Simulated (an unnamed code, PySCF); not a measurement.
System: fluoroethane, C2H5F, net charge 0, singlet state. SMILES: CCF
Structure (B3LYP-D3(BJ)/def2-TZVP (unnamed code) minimum search):
```
C
H 1 1.0924
H 1 1.0924 2 108.97
F 1 1.3997 2 107.10 3 115.53
C 1 1.5091 2 111.78 3 -124.04
H 5 1.0906 1 110.73 2 -58.47
H 5 1.0906 6 108.67 1 121.82
H 5 1.0924 6 108.40 7 117.62
```
Charge 0, spin multiplicity 1.

Wanted: enthalpy of formation at 298 K, in kcal/mol. Conventions: no dispersion term unless named; non-relativistic; no spin-orbit coupling; UHF or UKS for open shells. First-principles rows: single points at B3LYP-D3(BJ) geometries (unnamed code), with unscaled harmonic terms from B3LYP/6-31G* (unnamed code) at its own minima, enthalpies of formation by atomisation with measured atoms.

```tsv
species	coefficient	E at BP86/def2-SVP (PySCF), Eh	E at wB97M-V/def2-TZVPD (unnamed code), Eh	H(298 K) - E, kcal/mol
CCF	+1	-178.91607	-179.05853	45.98
C atom	-2	-37.80175	-37.84643	-
F atom	-1	-99.63266	-99.74647	-
H atom	-5	-0.49913	-0.49411	-
```

The atoms take no thermal term, since their enthalpies of formation at 0 K are used: the result is the sum of coefficient times E, plus the molecule's thermal term, plus number times (enthalpy of formation minus H(298) - H(0)) over the atoms. Measured values of the atoms (G2/97 table in ASE), kcal/mol:

| atom | number | enthalpy of formation of the gas at 0 K | H(298) - H(0) of the element's standard state |
|---|---|---|---|
| C | 2 | 169.98 | 0.25 |
| F | 1 | 18.47 | 1.05 |
| H | 5 | 51.63 | 1.01 |

Measured values: Active Thermochemical Tables 1.112 (ions: stationary electron), as tabulated in the package chemicals; they hold spin-orbit and core effects, anharmonicity.  Value to compare with, the measured value: -65.1 kcal/mol. 1 Eh = 627.5095 kcal/mol.

Q: Work the quantity out at each level, and compare with the measured value.

A: 
- BP86/def2-SVP: the sum of coefficient times E is -1.18426 Eh, or -743.13 kcal/mol; the thermal terms add 45.98; the atoms' measured terms add 609.98. Result: -87.2 kcal/mol. Its error against the measured value is -22.1 kcal/mol.
- wB97M-V/def2-TZVPD: the sum of coefficient times E is -1.14865 Eh, or -720.79 kcal/mol; the thermal terms add 45.98; the atoms' measured terms add 609.98. Result: -64.8 kcal/mol. Its error against the measured value is 0.3 kcal/mol.
